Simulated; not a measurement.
The molecule Cl2, closed-shell singlet (the spin of the measured ground state).

D_e counts from the fitted minimum to each atom's lowest state at the same level, without counterpoise. The singlet is restricted.

Cores are frozen in the correlated methods. CBS: X⁻³ extrapolation of the correlation energy, Hartree–Fock from the larger set.

Codes used: the program with Gaussian orbitals. Values without a source in brackets are computed.

The comparison value is 57.97 kcal/mol (measured D0 [from 0 K enthalpies of formation in NIST CCCBDB] plus the zero-point energy at CCSD(T)/CBS(aug-cc-pV(Q+d)Z, aug-cc-pV(5+d)Z); spin–orbit terms not removed).

Q: Order these levels by the size of their error in the bond energy D_e, smallest first: wB97X-V/def2-TZVPP, BHLYP/def2-TZVPP, B3LYP/def2-TZVPP, PBE/def2-TZVPP, PBE0/def2-TZVPP. Give each level's value less the comparison value.

A: wB97X-V/def2-TZVPP (0.39 kcal/mol), PBE0/def2-TZVPP (1.44 kcal/mol), B3LYP/def2-TZVPP (-2.69 kcal/mol), PBE/def2-TZVPP (7.56 kcal/mol), BHLYP/def2-TZVPP (-10.47 kcal/mol)
